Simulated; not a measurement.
# Pulling the pair apart

The pair of C₂H₄ (SMILES C=C, atoms 1–6) and CH₃Cl (SMILES CCl, atoms 7–11), both closed shells, in one local arrangement (a lower one may exist), relaxed at PBE0-D4/def2-TZVP:

```xyz
11
angstrom
C 0.5519 0.3338 -1.9538
C -0.4852 -0.3610 -1.5133
H 1.5170 -0.1308 -2.1261
H 0.4780 1.3951 -2.1662
H -1.4508 0.1010 -1.3394
H -0.4139 -1.4217 -1.2991
C 0.0828 0.1014 2.0881
Cl -1.3733 -0.9079 1.9856
H 0.4220 0.3130 1.0764
H 0.8433 -0.4454 2.6407
H -0.1718 1.0224 2.6073
```

CH₃Cl is shifted rigidly along the line between the mean atom positions of the two fragments (negative: closer). Counterpoise interaction energies in kcal/mol. Computed with an electronic-structure code (basis: def2-TZVPPD); correlated methods freeze the cores.

```csv
shift (Å),HF,r2SCAN-D4,wB97M-V
-0.37,2.96,-0.77,-0.77
-0.18,1.29,-1.46,-1.47
0.00,0.39,-1.64,-1.65
0.18,-0.07,-1.57,-1.57
0.44,-0.33,-1.32,-1.31
0.91,-0.36,-0.83,-0.84
1.83,-0.19,-0.32,-0.34
3.65,-0.05,-0.07,-0.07
```

(1) What does CCSD(T) give at these shifts? (To be estimated.)

The T1 diagnostic stays at or below 0.010.

## Answers

(1) Computed: -0.33, -1.14, -1.41, -1.41, -1.22, -0.79, -0.31, -0.07 kcal/mol. For zero shift, CCSD(T) at an estimated basis limit (MP2 extrapolated from triple and quadruple zeta, plus CCSD(T) − MP2 in triple zeta) gives -1.65 kcal/mol. These are counterpoise interaction energies, counted from the two frozen fragments.

For scale, one of the runs: CCSD(T)/def2-TZVPPD, 281 basis functions, launched by `dft run in.yaml --threads 4 --pin off --events-out ev --progress --plain --max-ram 9574MiB`. Time: 2.9 min of wall clock on 4 CPU threads of an AMD EPYC 7R43; the host was shared. Peak host memory: 8 GiB.
